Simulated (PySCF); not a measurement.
Simulated outer-valence photoelectron spectrum of `FC=C1C=C1`. Method used: EOM-IP-CCSD/aug-cc-pVDZ in PySCF, restricted Hartree–Fock reference, frozen core, non-relativistic, gas phase, PBE0-D3(BJ)/def2-SVP geometry.

Each root has a Gaussian of 0.3 eV full width with its one-hole share as area; cross sections and vibrations are left out, and the highest printed point is 100.

ionisation energy (eV), intensity and a bar:
```
      7.8          2 #
      8.0         45 #############
      8.2         98 ##############################
      8.4         18 #####
      8.6          0 
      8.8          0 
      9.0          0 
      9.2          0 
      9.4          0 
      9.6          0 
      9.8          0 
     10.0          0 
     10.2          0 
     10.4          0 
     10.6          0 
     10.8          0 
     11.0          0 
     11.2          0 
     11.4          0 
     11.6         15 #####
     11.8         95 ############################
     12.0         50 ###############
     12.2          2 #
     12.4          0 
     12.6          9 ###
     12.8         82 #########################
     13.0         67 ####################
     13.2         23 #######
     13.4         97 #############################
     13.6         43 #############
     13.8          3 #
     14.0         35 ###########
     14.2        100 ##############################
     14.4         24 #######
     14.6          0 
     14.8          0 
     15.0          2 #
     15.2         48 ##############
     15.4         92 ############################
     15.6         15 #####
     15.8          0 
     16.0          0 
     16.2          0 
     16.4          0 
     16.6         22 #######
     16.8         98 #############################
     17.0         37 ###########
     17.2          1 
     17.4          0 
     17.6         14 ####
     17.8         91 ###########################
     18.0         51 ###############
     18.2          2 #
```

Question: Where are the maxima, and how many lines lie under the curve?

Answer: 8 maxima, at 8.2, 11.8, 12.9, 13.4, 14.2, 15.4, 16.8 and 17.9 eV, from 8 lines.

Question: List the lines with their holes.

Answer: 
```csv
E (eV),leading hole (HF orbital),area,Koopmans (eV)
8.16,HOMO,0.96,8.22
11.85,HOMO-1,0.96,12.85
12.88,HOMO-3,0.95,14.53
13.43,HOMO-2,0.94,14.11
14.18,HOMO-4,0.94,16.02
15.35,HOMO-5,0.92,18.04
16.82,HOMO-6,0.93,18.83
17.85,HOMO-7,0.93,19.92
```

The widest gap, 3.69 eV, lies between 8.16 and 11.85 eV. Only orbitals with −ε under 21 eV, eight at most, were ionised, so the high end of the curve may lack lines.

Timing: the PySCF run behind this (8 atoms in its input) took 5 min on one thread (processor not recorded).
